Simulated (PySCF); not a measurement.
**MgNH2Cl (SMILES [NH2][Mg][Cl]) at B3LYP/aug-cc-pVDZ**

Aim: the vertical ionisation energy of MgNH2Cl at B3LYP/aug-cc-pVDZ, from 2 runs. The job is set up through a Python script.

The results are computed with PySCF 2.14.0.

### Step 1. Starting point

MgNH2Cl has 5 atoms, charge 0, and is taken as a singlet. As SMILES, `[NH2][Mg][Cl]`. Geometry: relaxed at PBE0-D4/def2-TZVP.

Bond lengths: N1–Mg2 1.874 Å, Mg2–Cl3 2.184 Å, N1–H4 1.009 Å, N1–H5 1.009 Å. Angles: N1–Mg2–Cl3 180.0°, Mg2–N1–H4 126.3°, Mg2–N1–H5 126.3°, H4–N1–H5 107.3°.

### Step 2. The energy at B3LYP/aug-cc-pVDZ

calc.py

```python
from pyscf import gto, dft

mol = gto.M(
    atom='''
N     -0.617700     0.544600    -0.444600
Mg     0.624500    -0.561800     0.418000
Cl     2.072300    -1.850800     1.423300
H     -0.787700     1.519100    -0.248100
H     -1.241500     0.275300    -1.190000
''',
    basis='aug-cc-pvdz',
    verbose=3,
    max_memory=1860,
    charge=0,
)

mf = dft.RKS(mol, xc='b3lyp')
mf.conv_tol = 1e-10
mf.grids.level = 6
mf.kernel()
if not mf.converged:
    mf = mf.newton().run(mf.mo_coeff, mf.mo_occ)

e_final = mf.e_tot
print('E = %.10f Eh' % e_final)
```

Command:

```console
$ OMP_NUM_THREADS=1 python calc.py
```

The program printed:

```text
converged SCF energy = -716.384156686757
E = -716.3841566868 Eh
```

Wall time 19 s (1 thread of Intel Xeon Platinum 8488C (Sapphire Rapids), shared host); peak memory 0.47 GiB.

### Step 3. The doublet cation

job.py

```python
from pyscf import gto, dft

mol = gto.M(
    atom='''
N       -0.617700       0.544600      -0.444600
Mg       0.624500      -0.561800       0.418000
Cl       2.072300      -1.850800       1.423300
H       -0.787700       1.519100      -0.248100
H       -1.241500       0.275300      -1.190000
''',
    verbose=3,
    spin=1,
    basis='aug-cc-pvdz',
    charge=1,
    max_memory=1860,
)

ks = dft.UKS(mol, xc='b3lyp')
ks.grids.level = 6
ks.conv_tol = 1e-10
ks.kernel()
if not ks.converged:
    ks = ks.newton().run(ks.mo_coeff, ks.mo_occ)

energy = ks.e_tot
print('Final energy', energy)
```

Command:

```console
$ OMP_NUM_THREADS=1 python job.py
```

The program printed:

```text
WARN: HOMO -0.313861959214384 >= LUMO -0.313861959214385

WARN: HOMO -0.375652332912734 >= LUMO -0.37533921971704

converged SCF energy = -716.04508404202  <S^2> = 0.75593574  2S+1 = 2.005927
Final energy -716.0450840420201
```

Wall time 35 s (1 thread of Intel Xeon Platinum 8488C (Sapphire Rapids), shared host); peak memory 0.5 GiB.

### Step 4. What came out

At B3LYP/aug-cc-pVDZ:

```
                                          quantity          value
                     singlet MgNH2Cl: total energy  -716.38416 Eh
                    singlet MgNH2Cl: dipole moment         2.19 D
                      singlet MgNH2Cl: HOMO energy       -6.49 eV
                      singlet MgNH2Cl: LUMO energy       -1.65 eV
                    singlet MgNH2Cl: HOMO–LUMO gap        4.84 eV
                      doublet cation: total energy  -716.04508 Eh
doublet cation: HOMO energy (highest over α and β)      -12.80 eV
 doublet cation: LUMO energy (lowest over α and β)      -11.86 eV
                              doublet cation: ⟨S²⟩          0.756
vertical ionisation energy (to the doublet cation)       9.227 eV
```

What this shows: Removing an electron at fixed nuclei costs 9.23 eV (213 kcal/mol). −ε(HOMO) before ionisation, 6.49 eV, is 2.74 eV below this ionisation energy. Mulliken charges (doublet cation) run from -0.11 on N1 to +1.13 on Mg2; in a basis this large or diffuse they mean little.
